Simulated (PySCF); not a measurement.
# How the method moves the HOMO and LUMO of N-methylpyrrole

Compound: N-methylpyrrole, C5H7N.
Z-matrix (Å and degrees, PBE0-D3(BJ)/def2-SVP geometry), rows numbered from 1:
```
C 
N   1  1.4388
C   2  1.3685  1  125.37
C   3  1.3793  2  108.39  1  -176.17
C   4  1.4205  3  107.06  2     0.33
C   2  1.3684  1  125.38  3  -174.92
H   1  1.0986  2  109.85  3  -152.40
H   1  1.1027  2  111.92  3    86.99
H   1  1.0987  2  109.88  3   -33.65
H   3  1.0884  2  120.76  1     4.11
H   4  1.0883  3  125.84  2  -178.98
H   5  1.0883  4  127.10  3  -179.30
H   6  1.0884  2  120.75  1    -4.11
```

Basis pcSseg-1 throughout (PySCF), one geometry. Geometry: PBE0-D3(BJ)/def2-SVP; no solvent, vibrations or thermal averaging.

Question: How do the orbital energies, the gap and the dipole change with the method?

Answer: 
```tsv
method	kind	HOMO (eV)	LUMO (eV)	gap (eV)	μ (D)	SCF cycles
BLYP	GGA	-4.82	0.14	4.96	2.21	15
OPBE	GGA	-4.96	0.13	5.09	2.25	14
PBE	GGA	-5.00	0.02	5.02	2.25	15
BP86	GGA	-5.10	-0.06	5.03	2.26	14
LDA	LDA	-5.19	-0.18	5.02	2.30	15
B97-2	global hybrid	-5.77	0.91	6.68	2.26	12
PBE0	global hybrid	-6.02	0.97	6.99	2.28	13
BHandHLYP	global hybrid	-6.84	1.99	8.83	2.25	12
CAM-B3LYP	range-separated hybrid	-7.27	2.07	9.34	2.27	13
wB97X-D	range-separated hybrid	-7.84	2.74	10.58	2.31	12
HF	Hartree–Fock	-7.99	4.20	12.20	2.26	11
LC-wPBE	range-separated hybrid	-8.63	3.18	11.80	2.35	13
```

The HOMO spans 3.81 eV, from BLYP down to LC-wPBE, and the gap runs from 4.96 eV (BLYP) to 12.20 eV (HF). Over the methods BLYP (0 %), OPBE (0 %), PBE (0 %), BP86 (0 %), LDA (0 %), B97-2 (21 %), PBE0 (25 %), BHandHLYP (50 %), HF (100 %), a straight line through the gap against the share of exact exchange rises by 0.72 eV for each 10 % (correlation coefficient 0.999). The dipole ranges from 2.21 D (BLYP) to 2.35 D (LC-wPBE). This basis has no diffuse functions.

The vertical ΔSCF ionisation energy at PBE0/def2-SVPD is 8.08 eV; −ε(HOMO) comes closest to it with HF (7.99 eV).

Run times: 12 timed runs behind this (inputs of 13 atoms) took 4.5 to 61 s of wall time each (median 16 s), on one thread (processor not recorded). For example: HF/pcSseg-1 NMR shielding, 4.5 s; wB97X-D/pcSseg-1 NMR shielding, 13 s; CAM-B3LYP/pcSseg-1 NMR shielding, 14 s; OPBE/pcSseg-1 NMR shielding, 17 s; LC-wPBE/pcSseg-1 NMR shielding, 18 s; TDDFT PBE0/def2-SVPD, 61 s. Each time covers all that its run computed.
